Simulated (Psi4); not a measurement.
# C2H6O2 (ethylene glycol): HF/3-21G

Aim: the vertical singlet–triplet gap of C2H6O2 (ethylene glycol) at HF/3-21G, from 2 runs. 

The results are computed with Psi4 1.11.

### Step 1. The molecule

C2H6O2 has 10 atoms, charge 0, and is taken as a singlet. SMILES: `OCCO`. Geometry: relaxed at PBE0-D4/def2-TZVP. This is a higher conformer, about 11 kJ/mol above the lowest found by a separate search.

Bond lengths: O1–C2 1.411 Å, C2–C3 1.514 Å, C3–O4 1.410 Å, O1–H5 0.959 Å, C2–H6 1.098 Å, C2–H7 1.101 Å, C3–H8 1.098 Å, C3–H9 1.092 Å, O4–H10 0.960 Å. Some angles: O1–C2–C3 107.6°, C2–C3–O4 111.8°, O1–C2–H6 112.0°, O1–C2–H7 111.2°, C3–C2–H6 109.0°, C3–C2–H7 109.3°, C2–O1–H5 108.9°, C2–C3–H8 109.3°, C2–C3–H9 109.4°, O4–C3–H8 112.0°.

### Step 2. A single-point energy at HF/3-21G

c2h6o2.inp reads:

```
memory 1600 mb

molecule geom {
  O     -1.732000     0.054800    -0.233100
  C     -0.380800     0.456800    -0.281400
  C      0.425300    -0.548600     0.513500
  O      1.797400    -0.224600     0.528400
  H     -2.268700     0.718300    -0.670600
  H     -0.233000     1.454800     0.151200
  H     -0.009800     0.482600    -1.318200
  H      0.244000    -1.555600     0.116200
  H      0.091100    -0.540900     1.552900
  H      2.149700    -0.348800    -0.356200
  symmetry c1
  no_reorient
  no_com
}

set {
  basis         3-21G
  puream        true
  e_convergence 1e-09
  d_convergence 1e-08
  scf_type      pk
}

result, w = energy("hf", return_wfn=True)
oeprop(w, "DIPOLE", "LOWDIN_CHARGES", "QUADRUPOLE")
```

Started as:

```bash
$ psi4 c2h6o2.inp c2h6o2.out -n 1
```

c2h6o2.out:

```text
[...]
  Running in c1 symmetry.
[...]
  Nuclear repulsion =  130.713669437011305
[...]
  Multiplicity = 1
[...]
  Nalpha       = 17
  Nbeta        = 17
[...]
    Number of basis functions: 48
[...]
   @RHF iter   1:  -227.56052321781397   -7.59878e-01   8.82210e-03 DIIS/ADIIS
[...]
   @RHF iter  11:  -227.64937295194215   -1.42109e-12   5.47388e-09 DIIS
[...]
    Orbital Energies [Eh]
    ---------------------
    Doubly Occupied:
       1A    -20.448467     2A    -20.444631     3A    -11.222876
       4A    -11.215848     5A     -1.369565     6A     -1.355007
       7A     -0.999293     8A     -0.840737     9A     -0.709170
      10A     -0.679833    11A     -0.630247    12A     -0.607997
      13A     -0.562802    14A     -0.509802    15A     -0.477670
      16A     -0.435873    17A     -0.430805
[...]
  @RHF Final Energy:  -227.64937295194215
   => Energetics <=
    Nuclear Repulsion Energy =            130.7136694370113048
    One-Electron Energy =                -570.8448396462563323
    Two-Electron Energy =                 212.4817972573029010
    Total Energy =                       -227.6493729519421549
[...]
 Multipole Moments:
 ------------------------------------------------------------------------------------
     Multipole            Electronic (a.u.)      Nuclear  (a.u.)        Total (a.u.)
 ------------------------------------------------------------------------------------
 L = 1.  Multiply by 2.5417464519 to convert [e a0] to [Debye]
 Dipole X            :         -1.6393920            1.4428059           -0.1965861
 Dipole Y            :          3.6384589           -3.2102667            0.4281922
 Dipole Z            :         -7.0515618            6.1043823           -0.9471795
 Magnitude           :                                                    1.0578958
 L = 2.  Multiply by 1.3450342976 to convert [e a0^2] to [Debye ang]
 Quadrupole XX       :       -240.1615717          220.2973055          -19.8642662
 Quadrupole XY       :         31.1610533          -34.2267069           -3.0656536
[...]
```

Wall time 1.6 s (1 thread of Intel Xeon Platinum 8488C (Sapphire Rapids), shared host); peak memory 0.19 GiB.

### Step 3. The triplet

run.py reads:

```python
import psi4

psi4.set_memory(1600000000)
psi4.set_num_threads(1)
psi4.core.set_output_file('output.dat', False)

geom = psi4.geometry("""
0 3
O     -1.732000     0.054800    -0.233100
C     -0.380800     0.456800    -0.281400
C      0.425300    -0.548600     0.513500
O      1.797400    -0.224600     0.528400
H     -2.268700     0.718300    -0.670600
H     -0.233000     1.454800     0.151200
H     -0.009800     0.482600    -1.318200
H      0.244000    -1.555600     0.116200
H      0.091100    -0.540900     1.552900
H      2.149700    -0.348800    -0.356200
units angstrom
symmetry c1
no_reorient
no_com
""")

psi4.set_options({
    'basis': '3-21G',
    'reference': 'uhf',
    'puream': True,
    'e_convergence': 1e-09,
    'd_convergence': 1e-08,
    'scf_type': 'pk',
    'maxiter': 200,
})

e, wfn = psi4.energy("hf", molecule=geom, return_wfn=True)
psi4.oeprop(wfn, "MULLIKEN_CHARGES", "WIBERG_LOWDIN_INDICES", "QUADRUPOLE", title="HF")
print('E =', round(e, 9))
for k, v in sorted(psi4.core.scalar_variables().items()):
    print(f'{k:45s} {v:18.10f}')
```

Started as:

```bash
$ python run.py
```

output.dat, cut to the lines that bear on the results:

```text
[...]
  Running in c1 symmetry.
[...]
  Nuclear repulsion =  130.713669437011305
[...]
  Multiplicity = 3
[...]
  Nalpha       = 18
  Nbeta        = 16
[...]
    Number of basis functions: 48
[...]
   @UHF iter   1:  -227.14170416972485   -3.41059e-01   9.10776e-03 ADIIS/DIIS
[...]
   @UHF iter  23:  -227.37488289641058   -3.04112e-12   6.18859e-09 DIIS
[...]
   @S^2 Observed:                2.006108800E+00
[...]
  @UHF Final Energy:  -227.37488289641058
   => Energetics <=
    Nuclear Repulsion Energy =            130.7136694370113048
    One-Electron Energy =                -568.8222736319200976
    Two-Electron Energy =                 210.7337212984982386
    Total Energy =                       -227.3748828964105826
  UHF NO Occupations:
  HONO-2 :   16  A 1.9983470
  HONO-1 :   17  A 1.0000000
[...]
 Multipole Moments:
 ------------------------------------------------------------------------------------
     Multipole            Electronic (a.u.)      Nuclear  (a.u.)        Total (a.u.)
 ------------------------------------------------------------------------------------
 L = 1.  Multiply by 2.5417464519 to convert [e a0] to [Debye]
 Dipole X            :         -0.6511906            1.4428059            0.7916153
 Dipole Y            :          2.8183789           -3.2102667           -0.3918878
 Dipole Z            :         -6.4913027            6.1043823           -0.3869204
 Magnitude           :                                                    0.9643330
 L = 2.  Multiply by 1.3450342976 to convert [e a0^2] to [Debye ang]
 Quadrupole XX       :       -247.2910887          220.2973055          -26.9937832
 Quadrupole XY       :         35.9030029          -34.2267069            1.6762960
[...]
  Mulliken Charges: (a.u.)
   Center  Symbol    Alpha    Beta     Spin     Total
       1     O     4.57417  3.55089  1.02328 -0.12506
       2     C     3.13223  3.12323  0.00900 -0.25546
       3     C     3.03912  3.04198 -0.00286 -0.08110
       4     O     4.34325  4.33092  0.01233 -0.67417
       5     H     1.02906  0.19495  0.83411 -0.22401
       6     H     0.38521  0.32937  0.05584  0.28543
       7     H     0.40307  0.33869  0.06438  0.25824
       8     H     0.40064  0.39940  0.00124  0.19996
       9     H     0.37974  0.37854  0.00121  0.24172
      10     H     0.31351  0.31204  0.00146  0.37445
[...]
```

On the terminal:

```text
E = -227.374882896
CURRENT ENERGY                                   -227.3748828964
CURRENT REFERENCE ENERGY                         -227.3748828964
DD SOLVATION ENERGY                                 0.0000000000
HF KINETIC ENERGY                                 227.5873007933
HF POTENTIAL ENERGY                              -454.9621836897
HF TOTAL ENERGY                                  -227.3748828964
HF VIRIAL RATIO                                     1.9990666531
NUCLEAR REPULSION ENERGY                          130.7136694370
ONE-ELECTRON ENERGY                              -568.8222736319
PCM POLARIZATION ENERGY                             0.0000000000
PE ENERGY                                           0.0000000000
SCF ITERATION ENERGY                             -227.3748828964
SCF ITERATIONS                                     23.0000000000
SCF TOTAL ENERGY                                 -227.3748828964
TWO-ELECTRON ENERGY                               210.7337212985
```

Run time: 1.7 s. Hardware: 1 thread of Intel Xeon Platinum 8488C (Sapphire Rapids), shared host; peak memory 0.19 GiB.

### Step 4. What came out

Level: HF/3-21G.

```
                                        quantity          value
                           singlet: total energy  -227.64937 Eh
                          singlet: dipole moment         2.69 D
                            singlet: HOMO energy      -11.72 eV
                            singlet: LUMO energy        6.80 eV
                          singlet: HOMO–LUMO gap       18.53 eV
                           triplet: total energy  -227.37488 Eh
                          triplet: dipole moment         2.45 D
     triplet: HOMO energy (highest over α and β)       -2.84 eV
      triplet: LUMO energy (lowest over α and β)        1.52 eV
                                   triplet: ⟨S²⟩          2.006
vertical energy of the triplet above the singlet       7.469 eV
```

**Reading.** At this shape the triplet lies 7.47 eV (172 kcal/mol) above the singlet. Mulliken charges (triplet) run from -0.67 on O4 to +0.37 on H10; they depend strongly on the basis.
